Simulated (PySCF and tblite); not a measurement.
The numbers below are computed, except where a source is named.
C4H10O, numbered as in [CH3:1][CH2:2][CH2:3][CH2:4][OH:5].

The ensemble was built from 150 distance-geometry starts (ETKDG and KDG, MMFF94s, GFN2-xTB) and rests on GFN2-xTB geometries. Weights use PBE0-D3(BJ)/def2-TZVP (IEF-PCM, chloroform) energies plus GFN2-xTB zero-point and thermal terms (modes under about 100 cm⁻¹ blended into free rotors). Symmetry numbers and mirror images are counted. Conformers within 2.5 kcal/mol (GFN2-xTB free energy) were kept, 6 at most. GIAO shieldings: wB97X-D/pcSseg-1 (IEF-PCM, chloroform). Shifts are against TMS (¹H), TMS (¹³C) at the same level. Codes: tblite and PySCF.

Q: List the conformer-averaged shifts at 298.15 K.

A: ¹H: 3.88 (H4, 2H), 1.42 (H3, 2H), 1.31 (H2, 2H), 1.04 (H1, 3H) ppm. ¹³C: 68.3 (C4), 40.7 (C3), 22.9 (C2), 16.9 (C1) ppm.

Q: How do the conformers differ?

A: Torsions listed: C1–C2–C3–C4, C2–C3–C4–O5, C3–C4–O5–H5. Of a mirror pair one member is shown.
```tsv
conformer	shape	weight %
1	180°, 178°, 57°	33.2
2	-176°, -69°, 59°	22.2
3	176°, -61°, -55°	20.5
4	-68°, -178°, 56°	9.5
5	-75°, -61°, -56°	7.8
```

Not shown: 1 more, 6.7 % in all.

```csv
signal,1,2,3,4,5,average
H1,1.06,1.09,1.03,0.96,0.99,1.04
H2,1.13,1.28,1.50,1.37,1.55,1.31
H3,1.46,1.38,1.31,1.56,1.41,1.42
H4,3.84,3.90,3.90,3.89,3.91,3.88
C1,17.3,17.4,17.2,15.9,14.5,16.9
C2,22.6,23.8,23.9,22.5,19.4,22.9
C3,41.8,40.0,41.3,39.5,39.0,40.7
C4,69.4,68.8,68.1,68.2,63.2,68.3
```

H on N, O and S are left out: they exchange, and hydrogen bonds move them by several ppm. Shifts are unscaled: against experiment ¹³C can be off by 15 ppm or more and ¹H by 0.8 ppm. For its torsions the set is small; conformers may be missing.

Time and hardware: the run behind this (15 atoms in its input) took 1.9 min (wall time) on one thread of Intel Xeon 6975P-C. The host was shared with other jobs.
